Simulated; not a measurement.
Species: Ba, charge 0, multiplicity 1.

Basis-set convergence of Hartree-Fock and CCSD(T) correlation energies (hartree) with the program. Correlated levels leave the core frozen unless marked. No spin-orbit coupling. Frozen are the shells of the preceding noble gas and the d and f shells that filled before the atom's block. The outer core of K, Ca and their heavier congeners is not correlated, a term that matters for these elements. In def2 rows, elements after Kr have scalar-relativistic effective core potentials.

The Hartree-Fock reference is unstable (checked in the largest basis), which strains HF and MP2. 

```csv
basis,functions,E(HF),"E(corr, CCSD(T))"
def2-SVP,30,-25.07089,-0.02024
def2-TZVPP,40,-25.09489,-0.02199
def2-QZVPP,60,-25.09522,-0.02383
```

Extrapolating the two largest sets (X = 3 and 4) as X^-3: E(corr) = (64·(-0.02383) - 27·(-0.02199))/37 = -0.0252 Eh, an estimate of the basis-set limit. The largest set recovers 94.7 % of it, the smallest 80.4 %.
